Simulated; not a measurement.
Geometry optimisation, RKS PBE/def2-SVP.

input.yaml

```yaml
crystal:
  periodic: [false, false, false]
  atoms:
    - { symbol: C, position_ang: [1.20212, 1.21158, 0.57008] }
    - { symbol: C, position_ang: [0.64556, 0.15126, 0.0128] }
    - { symbol: "N", position_ang: [-0.25713, -0.34759, -0.69272] }
    - { symbol: C, position_ang: [-1.28132, -1.1468, -0.54385] }
    - { symbol: H, position_ang: [2.23497, 1.19528, 0.9197] }
    - { symbol: H, position_ang: [0.68909, 2.17061, 0.73901] }
    - { symbol: H, position_ang: [-1.707, -1.23551, 0.45405] }
    - { symbol: H, position_ang: [-1.92329, -1.47381, -1.37176] }
total_charge: -1
basis:
  gaussian: { orbitals: def2-SVP }
hamiltonian:
  xc: pbe
relax:
  f_tol: 0.015
  max_steps: 40
```

Command:

```bash
$ dft run input.yaml --threads 1 --pin off --max-ram 2048MiB --backend cpu --events-out ev --progress --plain --runs-dir out
```

Q: Where does it end, and by what steps?

A: The run converged. Limits of this set-up: an anion without diffuse functions, the dipole of an ion depends on the origin. After 10 steps the energy has fallen by 0.190 eV; H7 moved furthest, 0.17 Å.

```tsv
step	energy less start (eV)	largest force component (eV/Å)	accepted
0	0.0000	0.988	yes
1	-0.1246	0.692	yes
2	-0.1505	0.447	yes
3	-0.1688	0.229	yes
4	-0.1804	0.366	yes
5	-0.1868	0.181	yes
6	-0.1846	0.284	no
7	-0.1895	0.046	yes
8	-0.1901	0.040	yes
9	-0.1902	0.023	yes
10	-0.1902	0.014	yes
```

```xyz
8
Properties=species:S:1:pos:R:3
C 1.231 1.211 0.560
C 0.762 0.071 -0.012
N -0.245 -0.364 -0.666
C -1.362 -1.044 -0.510
H 2.247 1.272 0.997
H 0.627 2.150 0.636
H -1.723 -1.398 0.485
H -1.934 -1.373 -1.402
```

Whether the end is a true minimum wasn't checked by a vibrational analysis.

Time of the run: 17 s on 1 thread of Arm Neoverse V2, on a shared host, peak memory 0.13 GiB.
